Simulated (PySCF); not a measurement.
# SiH2Cl (chlorosilyl radical) at UCCSD(T)/STO-3G

Aim: the vertical ionisation energy of SiH2Cl (chlorosilyl radical) at UCCSD(T)/STO-3G, from 2 runs. Input form: a Python script.

The calculation is run with PySCF 2.14.0.

9 further runs of the same task are left out: 9 set aside as unsound or not needed.

## 1. The structure to begin with

SiH2Cl has 4 atoms, charge 0, and is taken as a doublet. SMILES: `[SiH2]Cl`. Geometry: relaxed at GFN2-xTB.

Bond lengths: Si1–Cl2 2.022 Å, Si1–H3 1.451 Å, Si1–H4 1.451 Å. Angles: Cl2–Si1–H3 110.3°, Cl2–Si1–H4 110.2°, H3–Si1–H4 114.9°.

## 2. A single-point energy at UCCSD(T)/STO-3G

job.py

```python
from pyscf import gto, scf, cc

molecule = gto.Mole()
molecule.atom = '''
Si      -0.283580       0.237700       0.131590
Cl       1.597690      -0.059610       0.811090
H       -1.065000      -0.978280       0.263310
H       -0.249110       0.800200      -1.205980
'''
molecule.verbose = 3
molecule.basis = 'sto-3g'
molecule.charge = 0
molecule.max_memory = 1860
molecule.spin = 1
molecule.build()

mf = scf.UHF(molecule)
mf.conv_tol = 1e-10
mf.kernel()
if not mf.converged:
    mf = mf.newton().run(mf.mo_coeff, mf.mo_occ)

mycc = cc.CCSD(mf, frozen=10)
mycc.kernel()
e_t = mycc.ccsd_t()
etot = mycc.e_tot + e_t
print('E = %.10f Eh' % etot)
```

Launch:

```
OMP_NUM_THREADS=1 python job.py
```

The program printed:

```text
converged SCF energy = -741.340514622796  <S^2> = 0.75151575  2S+1 = 2.0015152
E(UCCSD) = -741.3886971132205  E_corr = -0.04818249042435898
UCCSD(T) correction = -0.000606859293192935
E = -741.3893039725 Eh
```

It took 0.6 s on 1 thread of Arm Neoverse V2, shared host; peak memory 0.1 GiB.

## 3. The singlet cation

calc.py

```python
from pyscf import gto, cc

mol = gto.Mole()
mol.atom = [
    ('Si', (-0.283580, 0.237700, 0.131590)),
    ('Cl', (1.597690, -0.059610, 0.811090)),
    ('H', (-1.065000, -0.978280, 0.263310)),
    ('H', (-0.249110, 0.800200, -1.205980)),
]
mol.basis = 'sto-3g'
mol.charge = 1
mol.max_memory = 1860
mol.verbose = 4
mol.build()

mf = mol.RHF()
mf.conv_tol = 1e-10
mf.kernel()
if not mf.converged:
    mf = mf.newton().run(mf.mo_coeff, mf.mo_occ)

mycc = cc.CCSD(mf, frozen=10)
mycc.kernel()
e_t = mycc.ccsd_t()
energy = mycc.e_tot + e_t
print('E(%s) = %.9f' % ('CCSD(T)', energy))
```

Launch:

```
OMP_NUM_THREADS=1 python calc.py
```

The program printed:

```text
PySCF version 2.14.0

[INPUT] num. atoms = 4
[INPUT] num. electrons = 32
[INPUT] charge = 1
[INPUT] spin (= nelec alpha-beta = 2S) = 0
[INPUT] symmetry False subgroup None
[INPUT] Mole.unit = angstrom
[INPUT] Symbol           X                Y                Z      unit          X                Y                Z       unit  Magmom
[INPUT]  1 Si    -0.283580000000   0.237700000000   0.131590000000 AA   -0.535888534404   0.449187899809   0.248669060732 Bohr   0.0
[INPUT]  2 Cl     1.597690000000  -0.059610000000   0.811090000000 AA    3.019196531956  -0.112646574285   1.532737962373 Bohr   0.0
[INPUT]  3 H     -1.065000000000  -0.978280000000   0.263310000000 AA   -2.012558322662  -1.848681273140   0.497583785859 Bohr   0.0
[INPUT]  4 H     -0.249110000000   0.800200000000  -1.205980000000 AA   -0.470749674890   1.512158844877  -2.278971911703 Bohr   0.0

nuclear repulsion = 78.9786884891113
number of shells = 12
number of NR pGTOs = 60
number of NR cGTOs = 20
basis = sto-3g
ecp = {}

******** <class 'pyscf.scf.hf.RHF'> ********
method = RHF
initial guess = minao
damping factor = 0
level_shift factor = 0
DIIS = <class 'pyscf.scf.diis.CDIIS'>
diis_start_cycle = 1
diis_space = 8
diis_damp = 0
SCF conv_tol = 1e-10
SCF conv_tol_grad = None
SCF max_cycles = 50
direct_scf = True
direct_scf_tol = 1e-13
Set gradient conv threshold to 1e-05
Initial guess from minao.
init E= -740.773842623777
  HOMO = -0.381241385236863  LUMO = -0.0416342940633984  gap/eV = 9.24118
cycle= 1 E= -741.029226279978  delta_E= -0.255  |g|= 0.33  |ddm|= 2.16
  HOMO = -0.582057068032126  LUMO = -0.281881627773118  gap/eV = 8.16819
cycle= 2 E= -741.093359529598  delta_E= -0.0641  |g|= 0.0864  |ddm|= 0.974
  HOMO = -0.65070060760277  LUMO = -0.219581452302831  gap/eV = 11.73135
cycle= 3 E= -741.097020221392  delta_E= -0.00366  |g|= 0.0162  |ddm|= 0.18
  HOMO = -0.651209866841983  LUMO = -0.215478188323118  gap/eV = 11.85686
cycle= 4 E= -741.09732792421  delta_E= -0.000308  |g|= 0.00422  |ddm|= 0.0623
  HOMO = -0.651416642157225  LUMO = -0.216514295679285  gap/eV = 11.83430
cycle= 5 E= -741.09735990547  delta_E= -3.2e-05  |g|= 0.00144  |ddm|= 0.0205
  HOMO = -0.651142649077746  LUMO = -0.216266476244748  gap/eV = 11.83358
cycle= 6 E= -741.097363494666  delta_E= -3.59e-06  |g|= 0.000199  |ddm|= 0.00838
  HOMO = -0.6511954884801  LUMO = -0.216275320688379  gap/eV = 11.83478
cycle= 7 E= -741.097363560582  delta_E= -6.59e-08  |g|= 4.36e-05  |ddm|= 0.0011
  HOMO = -0.651192981221888  LUMO = -0.216277354874001  gap/eV = 11.83466
cycle= 8 E= -741.097363563443  delta_E= -2.86e-09  |g|= 1.13e-05  |ddm|= 0.000246
  HOMO = -0.651190522832572  LUMO = -0.216278922826874  gap/eV = 11.83455
cycle= 9 E= -741.097363563654  delta_E= -2.11e-10  |g|= 2.05e-06  |ddm|= 6.99e-05
  HOMO = -0.651190175874638  LUMO = -0.216279081646534  gap/eV = 11.83453
cycle= 10 E= -741.097363563661  delta_E= -7.62e-12  |g|= 4.14e-07  |ddm|= 1.11e-05
  HOMO = -0.651190062566035  LUMO = -0.216279014765074  gap/eV = 11.83453
Extra cycle  E= -741.09736356366  delta_E= 7.96e-13  |g|= 1.77e-07  |ddm|= 1.03e-06
converged SCF energy = -741.09736356366

******** <class 'pyscf.cc.ccsd.CCSD'> ********
CC2 = 0
CCSD nocc = 6, nmo = 10
frozen orbitals 10
max_cycle = 50
direct = 0
conv_tol = 1e-07
conv_tol_normt = 1e-05
diis_space = 6
diis_start_cycle = 0
diis_start_energy_diff = 1e+09
Init t2, MP2 energy = -741.146581672925  E_corr(MP2) -0.0492181092642786
Init E_corr(CCSD) = -0.0492181092643041
cycle = 1  E_corr(CCSD) = -0.0599352857498347  dE = -0.0107171765  norm(t1,t2) = 0.0585152
cycle = 2  E_corr(CCSD) = -0.0654952216549703  dE = -0.00555993591  norm(t1,t2) = 0.0243787
cycle = 3  E_corr(CCSD) = -0.0677871978383928  dE = -0.00229197618  norm(t1,t2) = 0.0146957
cycle = 4  E_corr(CCSD) = -0.0692464468499553  dE = -0.00145924901  norm(t1,t2) = 0.00730719
cycle = 5  E_corr(CCSD) = -0.0689847275122858  dE = 0.000261719338  norm(t1,t2) = 0.00306833
cycle = 6  E_corr(CCSD) = -0.0690113015093252  dE = -2.6573997e-05  norm(t1,t2) = 0.000513128
cycle = 7  E_corr(CCSD) = -0.0690119491587049  dE = -6.4764938e-07  norm(t1,t2) = 0.000187614
cycle = 8  E_corr(CCSD) = -0.0690110476679325  dE = 9.01490772e-07  norm(t1,t2) = 5.64748e-05
cycle = 9  E_corr(CCSD) = -0.0690106394184309  dE = 4.08249502e-07  norm(t1,t2) = 2.49024e-05
cycle = 10  E_corr(CCSD) = -0.0690111488849654  dE = -5.09466535e-07  norm(t1,t2) = 8.46873e-06
cycle = 11  E_corr(CCSD) = -0.0690111847509517  dE = -3.58659863e-08  norm(t1,t2) = 2.47743e-06
CCSD converged
E(CCSD) = -741.1663747484113  E_corr = -0.06901118475095167
CCSD(T) correction = -0.00272714165680297
E(CCSD(T)) = -741.169101890
```

It took 0.66 s on 1 thread of Arm Neoverse V2, shared host; peak memory 0.12 GiB.

## 4. What came out

At UCCSD(T)/STO-3G, 10 core orbitals frozen:

| quantity | value |
| --- | --- |
| doublet SiH2Cl: total energy | -741.38930 Eh |
| doublet SiH2Cl: dipole moment (Hartree–Fock density) | 2.95 D |
| doublet SiH2Cl: HOMO energy (Hartree–Fock orbitals) (highest over α and β) | -7.13 eV |
| doublet SiH2Cl: LUMO energy (Hartree–Fock orbitals) (lowest over α and β) | 5.44 eV |
| doublet SiH2Cl: correlation energy (10 core orbitals frozen) | -48.8 mEh |
| doublet SiH2Cl: (T) correction | -0.61 mEh |
| doublet SiH2Cl: ⟨S²⟩ of the reference determinant | 0.752 |
| doublet SiH2Cl: T1 diagnostic | 0.007 |
| singlet cation: total energy | -741.16910 Eh |
| singlet cation: HOMO energy (Hartree–Fock orbitals) | -17.72 eV |
| singlet cation: LUMO energy (Hartree–Fock orbitals) | -5.89 eV |
| singlet cation: HOMO–LUMO gap (Hartree–Fock orbitals) | 11.83 eV |
| singlet cation: correlation energy (10 core orbitals frozen) | -71.7 mEh |
| singlet cation: (T) correction | -2.73 mEh |
| singlet cation: T1 diagnostic | 0.027 |
| vertical ionisation energy (to the singlet cation) | 5.992 eV |

**Reading.** The vertical ionisation energy comes to 5.99 eV (578 kJ/mol). Only the singlet of the ionised species was computed; a triplet could lie lower. In a minimal basis such a difference can be off by several eV, whatever the method. Mulliken charges (doublet SiH2Cl) of the mean-field density run from -0.40 on Cl2 to +0.66 on Si1; they depend strongly on the basis. The triples (doublet SiH2Cl) make up 1.2 % of the correlation energy. The T1 diagnostic (singlet cation) of 0.027 is above the customary mark for such species, so a single reference may not serve.
